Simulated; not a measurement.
Isolated molecules relaxed with PBE0-D4/def2-TZVP; ΔE leaves out vibrations. CBS: MP2 limit from def2 TZ/QZ plus the TZ coupled-cluster correction, frozen cores. This one scheme is used for every species. DFT in def2-TZVPP. B3LYP here is the variant with VWN-RPA as its local correlation; programs differ in this. Each species was taken in one conformer, which may not be the lowest.

`CC(N)(F)S` + `C=N` → `C=NC(C)(N)F` + H₂S  (substitution at a C–S bond)

```tsv
level	ΔE (kJ/mol)	difference from CCSD(T)/CBS
r2SCAN-D4	-18.9	-1.8
PBE0-D4	-17.2	-0.1
B3LYP-D4	-16.5	0.6
ωB97X-V	-18.5	-1.4
ωB97M-V	-17.1	0.0
B2PLYP	-17.2	-0.1
PBE	-13.2	3.9
r2SCAN	-18.4	-1.3
PBE0	-16.9	0.2
B3LYP	-16.5	0.6
SCS-MP2/def2-TZVPP	-18.4	-1.3
CCSD/def2-TZVPP	-21.9	-4.8
CCSD(T)/def2-TZVPP	-20.6	-3.5
HF/def2-QZVPP	-26.2	-9.1
HF/CBS(def2)	-26.2	-9.1
CCSD/CBS(def2)	-18.4	-1.3
CCSD(T)/CBS	-17.1	0
```

Largest T1 diagnostic among the species: 0.012.

In def2-TZVPP, CCSD(T) changes the Hartree–Fock value by +5.3 kJ/mol (the triples alone add +1.3 kJ/mol) and MP2 changes it by +7.6 kJ/mol. From PBE to PBE0 (25 % exact exchange), in def2-TZVPP and without D4, ΔE moves by −3.7 kJ/mol.

CCSD(T)/CBS has its own doubt, a few kJ/mol and more with outer-core shells, so smaller differences from it don't rank the levels.

Wall-clock times of runs on species here (3 to 13 atoms): PBE0-D4/def2-TZVPP single point (4 runs), 0.25 to 3.8 s each; CCSD(T)/def2-TZVPP single point (4 runs), 0.3 s to 7.3 min each. They ran on 2 to 4 threads of AMD EPYC 7B13 or Arm Neoverse V1 (where recorded). Some hosts were shared, and the program was a development build.
